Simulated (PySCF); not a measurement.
Gas-phase reaction: C3H5 (allyl) + CH3 → C4H8 (1-butene)

Energies from PySCF (xtb for GFN2), thermal terms from the rigid-rotor harmonic-oscillator model, ideal gas at 1 bar. Table values come from the NASA 1993 polynomials. † marks an energy on the PBE0/def2-TZVP geometry and frequencies; other levels use their own. MP2 and CCSD(T) freeze the core. 6-31G* has spherical d functions here. Open shells (unrestricted): C3H5 (allyl) (multiplicity 2), CH3 (multiplicity 2); the rest are closed-shell singlets. GFN2 has no spin-polarisation term. B3LYP is the form with VWN-RPA correlation. MP2 isn't extrapolated to the basis-set limit. CCSD(T) isn't extrapolated to the basis-set limit. The table's entry may be an old estimate for C3H5 (allyl) (not checked at source). Warning, spin contamination: C3H5 (allyl) (CCSD(T)/def2-SVP†, HF/def2-TZVP†, MP2/def2-TZVPP†).

```csv
level,"ΔH°(298 K), kJ"
table,-316.4
B3LYP/6-31G*,-293.2
B3LYP/def2-TZVP†,…
CCSD(T)/def2-SVP†,-311.7
GFN2-xTB,…
HF/def2-TZVP†,-167.5
MP2/def2-TZVPP†,-350.1
PBE0/def2-QZVP†,-295.5
PBE0/def2-SVP†,-309.0
PBE0/def2-TZVP,…
r2SCAN/def2-TZVP†,…
LDA/def2-TZVP†,-376.7
```

### Question
Fill in the missing entries.

### Answer

- B3LYP/def2-TZVP†, ΔH°(298 K), kJ: -276.9
- GFN2-xTB, ΔH°(298 K), kJ: -425.6
- PBE0/def2-TZVP, ΔH°(298 K), kJ: -296.5
- r2SCAN/def2-TZVP†, ΔH°(298 K), kJ: -270.2
